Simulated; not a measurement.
The input, for the program:

```yaml
crystal:
  periodic: [false, false, false]
  atoms:
    - {symbol: As, position_ang: [0.000000, 0.000000, 0.000000]}
    - {symbol: Na, position_ang: [0.000000, 0.000000, 3.838000]}
basis:
  gaussian: {orbitals: def2-mTZVP}
correlation: {active_space: {ras: {orbitals: [3, 0, 28], electrons: 3, max_holes: 2, max_particles: 2}, fixed_orbitals: true}}
output: {forces: true}
```

```sh
$ dft run in.yaml --threads 1 --pin off --events-out ev --progress --plain --max-ram 2393MiB
```

(1) How does this run end?

## Answers

(1) Stopped by an error. The input was made wrong on purpose (electron count of the space is wrong), so the run isn't a sound calculation of what was asked.
```
533 factors; integrals over basis functions are off by at most 1.2e-4 eV
mean field evaluation 1: about -65196.7661 eV, gradient 8.0e0 eV
mean field evaluation 2: about -65196.7705 eV, gradient 8.0e0 eV
mean field evaluation 4: about -65197.1666 eV, gradient 1.1e0 eV
mean field evaluation 8: about -65197.1781 eV, gradient 1.3e-1 eV
mean field evaluation 16: about -65174.6014 eV, gradient 4.6e1 eV
mean field evaluation 32: about -65195.3975 eV, gradient 1.4e1 eV
mean field evaluation 64: about -65195.8371 eV, gradient 7.4e-4 eV
mean field evaluation 96: about -65190.0355 eV, gradient 2.1e1 eV
mean field evaluation 128: about -65197.1782 eV, gradient 1.1e-1 eV
mean field -65197.17841202 eV, -2395.9521144071 hartree, gradient 1.6e-6 eV, S^2 0.000000; 9 other end points of the search recorded, 0 dependent functions left out
reference -65197.17841202 eV, -2395.9521144071 hartree; 22, 22 occupied and 28, 28 virtual orbitals, 533 factors
Error: 3 electrons in 31 orbitals form no window around the highest filled level of the reference
```

Run time: the run behind this (2 atoms in its input) lasted 1.4 s of wall time on one thread of AMD EPYC 7B13. The host was shared, and the program was a development build.
